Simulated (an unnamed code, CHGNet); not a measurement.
**How the equilibrium lattice constant a of Ge (P6₃/mmc, No. 194, 4 atoms in the cell; start mp-1007760; another form than the element's usual one) moves with the method**

No measured value is used here.

```json
[
 {"level (code)": "CHGNet 0.3.0", "value (Å)": "4.047"},
 {"level (code)": "LDA (unnamed code)", "value (Å)": "3.959"},
 {"level (code)": "PBE (unnamed code)", "value (Å)": "?"},
 {"level (code)": "PBE-D3(BJ) (unnamed code)", "value (Å)": "4.014"},
 {"level (code)": "r²SCAN (unnamed code)", "value (Å)": "?"},
 {"level (code)": "r²SCAN+rVV10 (unnamed code)", "value (Å)": "3.981"}
]
```

Some entries are withheld; supply them.


- PBE (unnamed code), value (Å): 4.058
- r²SCAN (unnamed code), value (Å): 3.996

CHGNet 0.3.0, LDA, PBE, PBE-D3(BJ), r²SCAN, r²SCAN+rVV10: the relaxation could not lower the start's symmetry, so the cell can be a saddle point above a distorted one. The unnamed code's density-functional and Hartree–Fock values are scalar-relativistic unless marked +SOC, with PAW data made under PBE.

Machine-learned potentials (CHGNet 0.3.0) are trained on DFT data: a solid inside that data is no test of them.

A start named mp-… is a Materials Project structure, which need not be a measured phase.
